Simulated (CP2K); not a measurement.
# C3H4O (methylketene): PM6

What is the vertical ionisation energy of C3H4O (methylketene) at PM6? 

Program for the calculation: CP2K 2026.2.

3 further runs of the same task are left out: 1 that didn't finish, 2 set aside as unsound or not needed.

**1. The system as given**

The species is C3H4O (8 atoms), meant as a singlet with charge 0. As SMILES, `CC=C=O`. The shape is that of a PBE0-D4/def2-TZVP optimisation.

Bond lengths: C1–C2 1.502 Å, C2–C3 1.308 Å, C3–O4 1.160 Å, C1–H5 1.093 Å, C1–H6 1.093 Å, C1–H7 1.090 Å, C2–H8 1.084 Å. Angles: C1–C2–C3 123.5°, C2–C3–O4 179.9°, C1–C2–H8 121.0°, C3–C2–H8 115.6°, C2–C1–H5 111.1°, C2–C1–H6 111.1°, C2–C1–H7 111.3°, H5–C1–H6 107.9°, H5–C1–H7 107.7°, H6–C1–H7 107.7°.

**2. A single-point energy at PM6**

Contents of molecule.xyz:

```xyz
8

C     -0.527260     0.797080    -0.183660
C     -0.086970    -0.563690     0.274760
C      1.122630    -1.027770     0.097370
O      2.196540    -1.437400    -0.061070
H     -1.351730     0.723880    -0.897750
H     -0.866500     1.405090     0.659100
H      0.287360     1.332930    -0.671970
H     -0.774070    -1.230150     0.783200
```

Contents of mol.inp:

```
&FORCE_EVAL
   METHOD QUICKSTEP
   &DFT
      CHARGE 0
      MULTIPLICITY 1
      &QS
         METHOD PM6
         EPS_DEFAULT 1.0E-10
         &SE
            &COULOMB
               CUTOFF [angstrom] 50
               RC_RANGE [angstrom] 0
            &END
            &EXCHANGE
               CUTOFF [angstrom] 50
               RC_RANGE [angstrom] 0
            &END
         &END
      &END
      &POISSON
         PERIODIC NONE
         POISSON_SOLVER ANALYTIC
      &END
      &SCF
         SCF_GUESS ATOMIC
         EPS_SCF 1.0E-06
         MAX_SCF 100
         ADDED_MOS 2
         &DIAGONALIZATION
            ALGORITHM STANDARD
         &END
         &MIXING
            METHOD DIRECT_P_MIXING
            ALPHA 0.4
         &END
      &END
      &PRINT
         &MOMENTS
            PERIODIC F
            REFERENCE COM
            MAX_MOMENT 1
         &END
         &MO ON
            ENERGIES T
            OCCUPATION_NUMBERS T
            NDIGITS 6
            &EACH
               QS_SCF 0
            &END
            ADD_LAST NUMERIC
         &END
         &HIRSHFELD OFF
         &END
      &END
   &END
   &SUBSYS
      &CELL
         ABC [angstrom] 13.5 12.8 11.7
         PERIODIC NONE
      &END
      &TOPOLOGY
         COORD_FILE_NAME molecule.xyz
         COORD_FILE_FORMAT XYZ
         &CENTER_COORDINATES
         &END
      &END
   &END
&END
&GLOBAL
   PROJECT_NAME mol
   RUN_TYPE ENERGY
   PRINT_LEVEL MEDIUM
&END
```

Launch:

```bash
$ OMP_NUM_THREADS=1 cp2k.psmp -i mol.inp -o mol.out
```

Standard output:

```text
CP2K| version string:                                       CP2K version 2026.2
 CP2K| Input file name                                                   mol.inp

 GLOBAL| Basis set file name                                           BASIS_SET
 GLOBAL| Potential file name                                           POTENTIAL
 GLOBAL| Coordinate file name                                       molecule.xyz
 GLOBAL| Method name                                                        CP2K
 GLOBAL| Project name                                                        mol
 GLOBAL| Run type                                                         ENERGY
 GLOBAL| FFT library                                                       FFTW3
 GLOBAL| Diagonalization library                                       ScaLAPACK
 GLOBAL| Global print level                                               MEDIUM
 GLOBAL| Total number of message passing processes                             1
 GLOBAL| Number of threads for this process                                    1
 GLOBAL| CPU model name                                                  UNKNOWN

 CELL| Volume [angstrom^3]:                                          2021.760000
 CELL| Vector a [angstrom]:      13.500     0.000     0.000   |a| =    13.500000
 CELL| Vector b [angstrom]:       0.000    12.800     0.000   |b| =    12.800000
 CELL| Vector c [angstrom]:       0.000     0.000    11.700   |c| =    11.700000
 CELL| Angle (b,c), alpha [degree]:                                    90.000000
 CELL| Angle (a,c), beta  [degree]:                                    90.000000
 CELL| Angle (a,b), gamma [degree]:                                    90.000000
 CELL| Numerically orthorhombic:                                             YES
 CELL| Periodicity                                                          NONE

 GENERATE|  Preliminary Number of Bonds generated:                             0
 GENERATE|  Achieved consistency in connectivity generation.

                                   2008 - 2015

 SEMIEMPIRICAL|                             Coulomb Integral cutoff/taper values
 SEMIEMPIRICAL| Cutoff [a.u.]                                             94.486
 SEMIEMPIRICAL| Taper  [a.u.]                                             94.486
 SEMIEMPIRICAL| Range  [a.u.]                                              0.000

 SEMIEMPIRICAL|                            Exchange Integral cutoff/taper values
 SEMIEMPIRICAL| Cutoff [a.u.]                                             94.486
 SEMIEMPIRICAL| Taper  [a.u.]                                             94.486
 SEMIEMPIRICAL| Range  [a.u.]                                              0.000

 ATOMIC KIND INFORMATION

  1. Atomic kind: C                                     Number of atoms:       3

     Orbital Basis Set                                             Carbon_STO-6G

       Number of orbital shell sets:                                           2
       Number of orbital shells:                                               2
       Number of primitive Cartesian functions:                               12
       Number of Cartesian basis functions:                                    4
       Number of spherical basis functions:                                    4
       Norm type:                                                              2

     AE Potential information for                                         Carbon
       Gaussian exponent of the core charge distribution:               3.373250
       Electronic configuration (s p d ...):                       2   2   0   0

  2. Atomic kind: O                                     Number of atoms:       1

     Orbital Basis Set                                             Oxygen_STO-6G

       Number of orbital shell sets:                                           2
       Number of orbital shells:                                               2
       Number of primitive Cartesian functions:                               12
       Number of Cartesian basis functions:                                    4
       Number of spherical basis functions:                                    4
       Norm type:                                                              2

     AE Potential information for                                         Oxygen
       Gaussian exponent of the core charge distribution:               3.753049
       Electronic configuration (s p d ...):                       2   4   0   0

  3. Atomic kind: H                                     Number of atoms:       4

     Orbital Basis Set                                           Hydrogen_STO-6G

       Number of orbital shell sets:                                           1
       Number of orbital shells:                                               1
       Number of primitive Cartesian functions:                                6
       Number of Cartesian basis functions:                                    1
       Number of spherical basis functions:                                    1
       Norm type:                                                              2

     AE Potential information for                                       Hydrogen
       Gaussian exponent of the core charge distribution:              12.500000
       Electronic configuration (s p d ...):                       1   0   0   0

 MOLECULE KIND INFORMATION

 All atoms are their own molecule, skipping detailed information

 TOTAL NUMBERS AND MAXIMUM NUMBERS

  Total number of            - Atomic kinds:                                   3
                             - Atoms:                                          8
                             - Shell sets:                                    12
                             - Shells:                                        12
                             - Primitive Cartesian functions:                 72
                             - Cartesian basis functions:                     20
                             - Spherical basis functions:                     20

  Maximum angular momentum of the orbital basis functions:                     1

 MODULE QUICKSTEP: ATOMIC COORDINATES IN ANGSTROM

   Atom Kind Element         X             Y             Z       Z(eff)     Mass
      1    1 C     6      5.800335      7.213235      5.723615   4.0000  12.0107
      2    1 C     6      6.240625      5.852465      6.182035   4.0000  12.0107
      3    1 C     6      7.450225      5.388385      6.004645   4.0000  12.0107
      4    2 O     8      8.524135      4.978755      5.846205   6.0000  15.9994
      5    3 H     1      4.975865      7.140035      5.009525   1.0000   1.0079
      6    3 H     1      5.461095      7.821245      6.566375   1.0000   1.0079
      7    3 H     1      6.614955      7.749085      5.235305   1.0000   1.0079
      8    3 H     1      5.553525      5.186005      6.690475   1.0000   1.0079

 SCF PARAMETERS         Density guess:                                    ATOMIC
                        --------------------------------------------------------
                        max_scf:                                             100
                        max_scf_history:                                       0
                        max_diis:                                              4
                        --------------------------------------------------------
                        eps_scf:                                        1.00E-06
                        eps_scf_history:                                0.00E+00
                        eps_diis:                                       1.00E-01
                        eps_eigval:                                     1.00E-05
                        --------------------------------------------------------
                        level_shift [a.u.]:                             0.000000
                        added MOs                                         2    0
                        --------------------------------------------------------
                        Mixing method:                           DIRECT_P_MIXING
                        --------------------------------------------------------
                        No outer SCF

 PW_GRID| Information for grid number                                          1
 PW_GRID| Cutoff [a.u.]                                                      1.0
 PW_GRID| spherical cutoff:                                                   NO
 PW_GRID|   Bounds   1             -6       5                Points:          12
 PW_GRID|   Bounds   2             -6       5                Points:          12
 PW_GRID|   Bounds   3             -4       4                Points:           9
 PW_GRID| Volume element (a.u.^3)   10.53         Volume (a.u.^3)     13643.5129
 PW_GRID| Grid span                                                    FULLSPACE

 POISSON| Solver                                                        ANALYTIC
 POISSON| Periodicity                                                       NONE

 Extrapolation method: initial_guess

 Number of electrons:                                                         22
 Number of occupied orbitals:                                                 11
 Number of molecular orbitals:                                                13

 Number of orbital functions:                                                 20
 Number of independent orbital functions:                                     20

 SCF WAVEFUNCTION OPTIMIZATION

  Step     Update method      Time    Convergence         Total energy    Change
  ------------------------------------------------------------------------------
     1 P_Mix/Diag. 0.40E+00    0.0     0.76806959       -20.1887313281 -2.02E+01
     2 P_Mix/Diag. 0.40E+00    0.0     0.41454203       -22.1671812569 -1.98E+00
     3 P_Mix/Diag. 0.40E+00    0.0     0.25301497       -23.6160176654 -1.45E+00
     4 P_Mix/Diag. 0.40E+00    0.0     0.17322197       -24.5837496775 -9.68E-01
     5 P_Mix/Diag. 0.40E+00    0.0     0.11629049       -25.2012858735 -6.18E-01
     6 P_Mix/Diag. 0.40E+00    0.0     0.07742492       -25.5857063074 -3.84E-01
     7 DIIS/Diag.  0.45E-02    0.0     0.06339053       -25.8216555656 -2.36E-01
     8 DIIS/Diag.  0.72E-03    0.0     0.00252367       -26.1843993922 -3.63E-01
     9 DIIS/Diag.  0.11E-02    0.0     0.00201924       -26.1843867960  1.26E-05
    10 DIIS/Diag.  0.19E-02    0.0     0.00433403       -26.1843877890 -9.93E-07
    11 DIIS/Diag.  0.27E-03    0.0     0.00062631       -26.1844045447 -1.68E-05
    12 DIIS/Diag.  0.96E-04    0.0     0.00037234       -26.1844051364 -5.92E-07
    13 DIIS/Diag.  0.52E-04    0.0     0.00039744       -26.1844052600 -1.24E-07
    14 DIIS/Diag.  0.12E-04    0.0     0.00003327       -26.1844053083 -4.83E-08
    15 DIIS/Diag.  0.64E-05    0.0     0.00002988       -26.1844053098 -1.49E-09
    16 DIIS/Diag.  0.62E-06    0.0     0.00000232       -26.1844053102 -4.56E-10
    17 DIIS/Diag.  0.19E-06    0.0     0.00000050       -26.1844053102 -4.76E-12

  *** SCF run converged in    17 steps ***

  Core-core repulsion energy [eV]:                           1279.03737791438039
  Core Hamiltonian energy [eV]:                             -1158.49942832681904
  Two-electron integral energy [eV]:                        -1666.10370707945208
  Electronic energy [eV]:                                   -1991.55128186654520

  Total energy [eV]:                                         -712.51390395216481

  Atomic reference energy [eV]:                               711.57141155906982
  Heat of formation [kcal/mol]:                               -21.73439263417978

 MO| EIGENVALUES AND OCCUPATION NUMBERS
 MO|
 MO|  Index      Eigenvalue [a.u.]        Eigenvalue [eV]             Occupation
 MO|      1              -1.247241             -33.939163               2.000000
 MO|      2              -1.035771             -28.184757               2.000000
 MO|      3              -0.898770             -24.456771               2.000000
 MO|      4              -0.694894             -18.909024               2.000000
 MO|      5              -0.615612             -16.751650               2.000000
 MO|      6              -0.592664             -16.127217               2.000000
 MO|      7              -0.568777             -15.477209               2.000000
 MO|      8              -0.517974             -14.094786               2.000000
 MO|      9              -0.506776             -13.790069               2.000000
 MO|     10              -0.475228             -12.931613               2.000000
 MO|     11              -0.340212              -9.257633               2.000000
 MO|     12               0.003570               0.097137               0.000000
 MO|     13               0.038154               1.038223               0.000000
 MO| Sum:                                                              22.000000
 MO| E(Fermi):           -0.340212 a.u.         -9.257633 eV
 MO| Band gap:            0.343782 a.u.          9.354771 eV

 POPULATION ANALYSIS

  # Atom   Element   Kind        Atomic population                    Net charge
       1      C         1                 4.331927                     -0.331927
       2      C         1                 4.517035                     -0.517035
       3      C         1                 3.494124                      0.505876
       4      O         2                 6.300249                     -0.300249
       5      H         3                 0.851797                      0.148203
       6      H         3                 0.851771                      0.148229
       7      H         3                 0.862627                      0.137373
       8      H         3                 0.790470                      0.209530
 # Total charge                          22.000000                      0.000000

 SE_DIPOLE| Dipole type                                             non-periodic
 SE_DIPOLE| Moment [a.u.]           0.40904227      -0.22791356      -0.02861085
 SE_DIPOLE| Moment [Debye]          1.03968164      -0.57929844      -0.07272153
 SE_DIPOLE| Derivative [a.u.]       0.00000000       0.00000000       0.00000000

 ENERGY| Total FORCE_EVAL ( QS ) energy [hartree]            -26.184405310224314

 MEMORY| Estimated peak process memory [MiB]                                 138

 -------------------------------------------------------------------------------
 ----                             MULTIGRID INFO                            ----
 -------------------------------------------------------------------------------
 total grid count     :           930              cutoff [a.u.]            1.00

 -------------------------------------------------------------------------------
 -                                                                             -
 -                                T I M I N G                                  -
 -                                                                             -
 -------------------------------------------------------------------------------
 SUBROUTINE                       CALLS  ASD         SELF TIME        TOTAL TIME
                                MAXIMUM       AVERAGE  MAXIMUM  AVERAGE  MAXIMUM
 CP2K                                 1  1.0    0.003    0.003    0.035    0.035
 qs_energies                          1  2.0    0.000    0.000    0.027    0.027
 scf_env_do_scf                       1  3.0    0.000    0.000    0.026    0.026
 scf_env_do_scf_inner_loop           17  4.0    0.001    0.001    0.026    0.026
 qs_scf_new_mos                      17  5.0    0.000    0.000    0.018    0.018
 calculate_dm_sparse                 17  6.0    0.000    0.000    0.012    0.012
 cp_dbcsr_plus_fm_fm_t               17  7.0    0.000    0.000    0.011    0.011
 dbcsr_multiply_generic              17  8.0    0.001    0.001    0.009    0.009
 qs_ks_update_qs_env                 17  5.0    0.000    0.000    0.005    0.005
 make_m2s                            34  9.0    0.000    0.000    0.005    0.005
 rebuild_ks_matrix                   17  6.0    0.000    0.000    0.005    0.005
 build_se_fock_matrix                17  7.0    0.000    0.000    0.005    0.005
 build_fock_matrix_coulomb           17  8.0    0.001    0.001    0.004    0.004
 qs_init_subsys                       1  2.0    0.001    0.001    0.003    0.003
 dbcsr_finalize                     302 10.2    0.001    0.001    0.003    0.003
 -------------------------------------------------------------------------------

 -------------------------------------------------------------------------------
```

Run time: 0.28 s. Hardware: 1 thread of Arm Neoverse V1, shared host.

(Continued in part 2 of 2.)
